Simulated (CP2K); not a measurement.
# C2H6OS (SMILES CC[SH]=O) at AM1

What is the vertical electron affinity of C2H6OS at AM1? 

The calculation is run with CP2K 2026.2.

3 further runs of the same task are left out: 2 that didn't finish, 1 set aside as unsound or not needed.

**1. Starting point**

C2H6OS: 10 atoms, total charge 0, spin state singlet. SMILES: `CC[SH]=O`. Geometry: relaxed at GFN2-xTB. This is one conformer, not always the lowest.

Bond lengths: C1–C2 1.513 Å, C2–S3 1.860 Å, S3–O4 1.461 Å, C1–H5 1.088 Å, C1–H6 1.088 Å, C1–H7 1.088 Å, C2–H8 1.090 Å, C2–H9 1.088 Å, S3–H10 1.419 Å. Some angles: C1–C2–S3 110.3°, C2–S3–O4 106.5°, C1–C2–H8 111.5°, C1–C2–H9 112.8°, S3–C2–H8 105.7°, S3–C2–H9 107.3°, C2–C1–H5 110.8°, C2–C1–H6 110.5°, C2–C1–H7 110.4°, C2–S3–H10 90.8°.

**2. A single-point energy at AM1**

Input file molecule.inp:

```
&global
  project molecule
  run_type ENERGY
  print_level MEDIUM
&end

&force_eval
  method QS
  &dft
    charge 0
    multiplicity 1
    ! Quickstep
    &qs
      method AM1
      eps_default 1.0E-10
      &se
        &coulomb
          cutoff [angstrom] 50
          rc_range [angstrom] 0
        &end
        &exchange
          cutoff [angstrom] 50
          rc_range [angstrom] 0
        &end
      &end
    &end
    ! cluster boundary conditions
    &poisson
      periodic NONE
      poisson_solver ANALYTIC
    &end
    ! self-consistent field
    &scf
      scf_guess ATOMIC
      eps_scf 1.0E-06
      max_scf 40
      &ot ON
        minimizer DIIS
        preconditioner FULL_ALL
      &end
      &outer_scf
        eps_scf 1.0E-06
        max_scf 8
      &end
    &end
    &print
      &moments
        periodic F
        reference COM
        max_moment 1
      &end
      &mo_cubes
        nlumo 3
        nhomo -1
        write_cube F
      &end
      &hirshfeld OFF
      &end
    &end
  &end
  ! structure
  &subsys
    ! box in angstrom
    &cell
      abc [angstrom] 14.6 16.8 13.8
      periodic NONE
    &end
    &coord
      C      0.242220     1.214770     0.014590
      C     -0.589190    -0.047570     0.079730
      S      0.493500    -1.515030     0.446400
      O     -0.307270    -2.702990     0.162450
      H      0.961860     1.160950    -0.799700
      H     -0.394650     2.081700    -0.148480
      H      0.785540     1.359400     0.945830
      H     -1.314890    -0.005830     0.891640
      H     -1.113640    -0.256160    -0.850860
      H      1.236510    -1.289230    -0.741610
    &end
    &topology
      &center_coordinates
      &end
    &end
  &end
&end
```

Started as:

```
$ OMP_NUM_THREADS=1 cp2k.psmp -i molecule.inp > molecule.out 2>&1
```

Standard output:

```text
CP2K| version string:                                       CP2K version 2026.2
[...]
 GLOBAL| Method name                                                        CP2K
[...]
 GLOBAL| Run type                                                         ENERGY
[...]
                             - Atoms:                                         10
[...]
                             - Spherical basis functions:                     22
[...]
 Number of electrons:                                                         26
[...]
     1 OT DIIS     0.15E+00    0.0     0.40675828       -26.6948094292 -2.67E+01
[...]
     6 OT DIIS     0.15E+00    0.0     0.00000039       -31.3492318206 -1.47E-10
  *** SCF run converged in     6 steps ***
  Core-core repulsion energy [eV]:                           1679.64282676122184
  Core Hamiltonian energy [eV]:                             -1354.76192018379015
  Two-electron integral energy [eV]:                        -2355.87377451066868
  Electronic energy [eV]:                                   -2532.69880743912427
  Total energy [eV]:                                         -853.05598067790254
  Atomic reference energy [eV]:                               851.68108242624010
  Heat of formation [kcal/mol]:                               -31.70590940850902
[...]
 SE_DIPOLE| Moment [Debye]         -1.88577263      -3.04551742      -1.02037967
 SE_DIPOLE| Derivative [a.u.]       0.00000000       0.00000000       0.00000000
 *** WARNING in qs_scf_post_se.F:140 :: Printing of MO cube files not ***
 *** implemented for Semi-Empirical method.                           ***
 ENERGY| Total FORCE_EVAL ( QS ) energy [hartree]            -31.349231820577465
[...]
```

Wall time 1.3 s (1 thread of Intel Xeon 6975P-C (Granite Rapids), shared host); peak memory 0.18 GiB.

**3. The doublet anion, same level**

Input file run.inp:

```
&GLOBAL
   PROJECT run
   RUN_TYPE ENERGY
   PRINT_LEVEL MEDIUM
&END GLOBAL

&FORCE_EVAL
   METHOD QUICKSTEP
   &DFT
      CHARGE -1
      MULTIPLICITY 2
      SPIN_POLARIZED T
      &QS
         METHOD AM1
         EPS_DEFAULT 1.0E-10
         &SE
            &COULOMB
               CUTOFF [angstrom] 50
               RC_RANGE [angstrom] 0
            &END COULOMB
            &EXCHANGE
               CUTOFF [angstrom] 50
               RC_RANGE [angstrom] 0
            &END EXCHANGE
         &END SE
      &END QS
      &POISSON
         PERIODIC NONE
         POISSON_SOLVER ANALYTIC
      &END POISSON
      &SCF
         SCF_GUESS ATOMIC
         EPS_SCF 1.0E-06
         MAX_SCF 50
         &OT
            MINIMIZER DIIS
            PRECONDITIONER FULL_ALL
         &END OT
         &OUTER_SCF
            EPS_SCF 1.0E-06
            MAX_SCF 8
         &END OUTER_SCF
      &END SCF
      &PRINT
         &MOMENTS
            PERIODIC F
            REFERENCE COM
            MAX_MOMENT 1
         &END MOMENTS
         &MO_CUBES
            NLUMO 1
            NHOMO -1
            WRITE_CUBE F
         &END MO_CUBES
         &HIRSHFELD OFF
         &END HIRSHFELD
      &END PRINT
   &END DFT
   &SUBSYS
      &CELL
         ABC 14.6 16.8 13.8
         PERIODIC NONE
      &END CELL
      &COORD
         C      0.242220     1.214770     0.014590
         C     -0.589190    -0.047570     0.079730
         S      0.493500    -1.515030     0.446400
         O     -0.307270    -2.702990     0.162450
         H      0.961860     1.160950    -0.799700
         H     -0.394650     2.081700    -0.148480
         H      0.785540     1.359400     0.945830
         H     -1.314890    -0.005830     0.891640
         H     -1.113640    -0.256160    -0.850860
         H      1.236510    -1.289230    -0.741610
      &END COORD
      &TOPOLOGY
         &CENTER_COORDINATES
         &END CENTER_COORDINATES
      &END TOPOLOGY
   &END SUBSYS
&END FORCE_EVAL
```

Started as:

```
$ OMP_NUM_THREADS=1 cp2k.psmp run.inp > run.out
```

Standard output:

```text
CP2K| version string:                                       CP2K version 2026.2
[...]
 GLOBAL| Method name                                                        CP2K
[...]
 GLOBAL| Run type                                                         ENERGY
[...]
                             - Atoms:                                         10
[...]
                             - Spherical basis functions:                     22
[...]
 Number of electrons:                                                         14
[...]
     1 OT DIIS     0.15E+00    0.0     0.18172043       -27.1168269699 -2.71E+01
[...]
    38 OT DIIS     0.15E+00    0.0     0.00000065       -31.3424697894 -1.29E-09
  *** SCF run converged in    38 steps ***
  Core-core repulsion energy [eV]:                           1679.64282676122184
  Core Hamiltonian energy [eV]:                             -1388.89172615183998
  Two-electron integral energy [eV]:                        -2287.24615412369258
  Electronic energy [eV]:                                   -2532.51480321368626
  Total energy [eV]:                                         -852.87197645246454
  Atomic reference energy [eV]:                               851.68108242624010
  Heat of formation [kcal/mol]:                               -27.46267083033228
[...]
 SE_DIPOLE| Moment [Debye]         -1.90964671      -3.31329739      -1.22553791
 SE_DIPOLE| Derivative [a.u.]       0.00000000       0.00000000       0.00000000
 *** WARNING in qs_scf_post_se.F:140 :: Printing of MO cube files not ***
 *** implemented for Semi-Empirical method.                           ***
 ENERGY| Total FORCE_EVAL ( QS ) energy [hartree]            -31.342469789421386
[...]
```

It took 2.1 s on 1 thread of Intel Xeon 6975P-C (Granite Rapids), shared host; peak memory 0.19 GiB.

**4. What came out**

At AM1:

```
                                         quantity           value
                     singlet C2H6OS: total energy    -31.34923 Eh
                    singlet C2H6OS: dipole moment          3.72 D
                singlet C2H6OS: heat of formation  -31.7 kcal/mol
                      doublet anion: total energy    -31.34247 Eh
                 doublet anion: heat of formation  -27.5 kcal/mol
vertical electron affinity (to the doublet anion)       -0.184 eV
```

In words: The anion lies 0.18 eV (17.8 kJ/mol) above the neutral: the electron isn't bound at this level.
